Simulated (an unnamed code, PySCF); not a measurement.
For zinc-blende AlN (metastable phase), rVV10 in the unnamed code (plane waves, PAW) gives:

| Quantity | Value |
|---|---|
| lattice constant a | 4.411 Å |
| bulk modulus B0 | 190 GPa |
| cohesive energy | 5.82 eV/atom |

Problem. What does CCSD in PySCF (local natural orbitals, GTH pseudopotentials with an all-electron correction by MP2, Gaussian bases, extrapolated in k-mesh and basis) give for the same quantities?

Solution. 
- lattice constant a: 4.372 Å (decreases by 0.9 %)
- bulk modulus: 212 GPa (rises by 12 %)
- cohesive energy: 5.77 eV/atom (drops by 0.05 eV/atom)

Changes are worked out from the printed values.

Unless a cell is named, each level is at its own relaxed cell (rVV10 10.73, CCSD 10.45 Å³/atom).

The unnamed code's density-functional and Hartree–Fock values are scalar-relativistic unless marked +SOC, with PAW data made under PBE.

The unnamed code is a first-principles code.
